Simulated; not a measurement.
fcc Cu, treated with PBE (plane waves, PAW).

A relaxed, unreconstructed slab of the (211) face has 24 atoms, two equal faces of 16.130 Å² each and an energy of -159001.1826 eV. A bulk cell of 6 atoms with the same orientation and in-plane k mesh has -39751.0623 eV. Energies are extrapolated to zero smearing.

Numerical settings: plane-wave cutoff 500 eV, 10×22×1 k mesh (along the axes of the cell as run), Fermi–Dirac smearing 0.1 eV, scalar-relativistic PAW data made under PBE.

Worked out: γ = (E_slab − N E_bulk per atom)/2A = [-159001.1826 − 24 × (-39751.0623/6)]/(2 × 16.130) = 0.0951 eV/Å². With 16.022 J/m² per eV/Å² this is 1.52 J/m², or 1.53 eV per surface cell and face.

The program is a code for electronic structure.
